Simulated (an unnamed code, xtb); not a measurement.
One start relaxed at several levels (xtb for GFN2-xTB, else the unnamed code in def2-TZVP; correlated levels with the program's default frozen cores; the unnamed code runs restricted): [H3Si]+ (intended: bonds Si1–H2, Si1–H3, Si1–H4), every atom displaced at random, sigma 0.40 A.

```xyz
4

Si     0.0718     0.4007     0.2458
H     -1.3239    -0.2314     0.6116
H     -0.0774     1.4517    -1.1980
H      1.3295    -1.6209     0.3406
```
Charge +1, spin multiplicity 1.

Bonds are judged by distance (1.2 times the sum of covalent radii, 1.32 for bridging hydrogen, 1.5 where pieces are held stiffly; atoms across a flat four-ring of two O, N, S or halogen bridges, and doubly bridged s-block atoms, are not joined).

```
level      first stationary point  lowering from it (kcal/mol)  final structure  point group  Si–H bonds (Å)  lowest mode (cm⁻¹)  rough cost (core-s, shared machine)
---------  ----------------------  ---------------------------  ---------------  -----------  --------------  ------------------  -----------------------------------
GFN2-xTB                  minimum                          0.0       same bonds          D3h           1.465                 671                                    -
HF                        minimum                          0.0       same bonds          D3h           1.455                 907                                    6
CAM-B3LYP                 minimum                          0.0       same bonds          D3h  1.464 to 1.465                 849                                   10
MP2                       minimum                          0.0       same bonds          D3h           1.461                 870                                   10
CCSD(T)                   minimum                          0.0       same bonds          D3h           1.466                 848                                   30
```
